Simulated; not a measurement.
A made-up structure of C3H2F, doublet:

```json
{"atom": "C1", "x (Å)": "-0.4167", "y (Å)": "1.0094", "z (Å)": "-0.2371"}
{"atom": "C2", "x (Å)": "0.0945", "y (Å)": "-0.2290", "z (Å)": "0.0538"}
{"atom": "C3", "x (Å)": "0.5468", "y (Å)": "-1.3235", "z (Å)": "0.3110"}
{"atom": "F4", "x (Å)": "1.0208", "y (Å)": "-2.4735", "z (Å)": "0.5808"}
{"atom": "H5", "x (Å)": "-0.3486", "y (Å)": "1.4138", "z (Å)": "-1.2387"}
{"atom": "H6", "x (Å)": "1.3512", "y (Å)": "-3.1985", "z (Å)": "1.0206"}
```

It is relaxed with PBE-D4/def2-SVP and then PBE0-D4/def2-TZVP. Atoms count as bonded within 1.22 times the sum of their covalent radii (H–H: 0.88 Å). The end point is not checked to be a true minimum.

(1) Does its bonding change? (A judgement: the text doesn't fix the answer.)

Results:

(1) The calculation gives: Yes. Formed: none; broken: F4–H6.

Where it ends: The first stage lowers the energy by 4.16 eV in 42 steps. It ends as a complex of C₃HF ([CH][C][C][F]) + H:
```xyz
6
angstrom
C -0.3699 0.5133 -0.1573
C 0.4571 -0.3610 -0.4294
C 1.3796 -1.1945 -0.8876
F 1.8755 -2.3124 -0.4465
H -1.0763 1.2655 0.1034
H -0.0179 -2.7123 2.3079
```

Labels in which every atom is bracketed show which atoms are joined, not bond orders.

For scale, one of the runs: PBE0-D4/def2-TZVP relaxation, 136 basis functions, launched by `dft run in.yaml --threads 2 --pin off --events-out ev --progress --plain --max-ram 4352MiB`. The run took about 91 s on 2 CPU threads of an Arm Neoverse V1 (shared host).
